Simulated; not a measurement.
## Reading a saddle point

A first-order saddle point of SiH$_{2}$ClF, closed shell, PBE0-D4/def2-TZVP, with one imaginary mode of 1235i cm⁻¹:

```
5
angstrom
Si -0.2905 -0.3488 0.3409
Cl 1.3659 -1.5252 0.0341
H -1.0484 0.3858 -0.9523
F -0.1249 1.0692 -0.9868
H 0.0978 0.4190 1.5639
```

Basis: def2-TZVPP and def2-QZVPP; cores frozen in the correlated methods. Extrapolation: Hartree–Fock as exp(−7.88 √X), correlation as X^−2.97.

**Question.** Which contacts change along the imaginary mode, and what lies on either side? (A judgement: the text doesn't fix the answer.)

**Answer.** By the calculation: The step is SiHCl ([SiH][Cl]) + HF → SiH₂ClF ([F][SiH2][Cl]), with the molecules in contact on both sides. Shortening one way: Si1–H3, Si1–F4; lengthening the same way: H3–F4.
```
  pair  one side (Å)  saddle (Å)  other side (Å)
Si1–H3          2.46        1.67            1.48
Si1–F4          2.26        1.95            1.59
 H3–F4          0.94        1.15            2.48
```

**Question.** Which side is lower, and how far does the saddle lie above each? (An estimate is asked for; the value comes from the calculation.)

**Answer.** Computed: The side with Si1–H3, Si1–F4 short is lower by 3.230 eV; the saddle lies 3.974 eV above it and 0.744 eV above the other (CCSD(T) at an estimated basis limit (MP2 extrapolated from triple and quadruple zeta, plus CCSD(T) − MP2 in triple zeta); electronic energies).

No T1 diagnostic of these runs exceeds 0.015. The restricted Hartree–Fock reference is unstable towards an unrestricted one at one or more of these structures.

Losses and insertions of silylenes and their heavier kin drive the gas-phase chemistry of silicon and germanium vapour deposition.

Labels in which every atom is bracketed show which atoms are joined, not bond orders.

For scale, one of the runs: CCSD(T)/def2-TZVPP, 143 basis functions, launched by `dft run in.yaml --threads 2 --pin off --events-out ev --progress --plain --max-ram 4352MiB`. Time: 11 s of wall clock on 2 CPU threads; the host was shared. Peak host memory: 0.79 GiB.
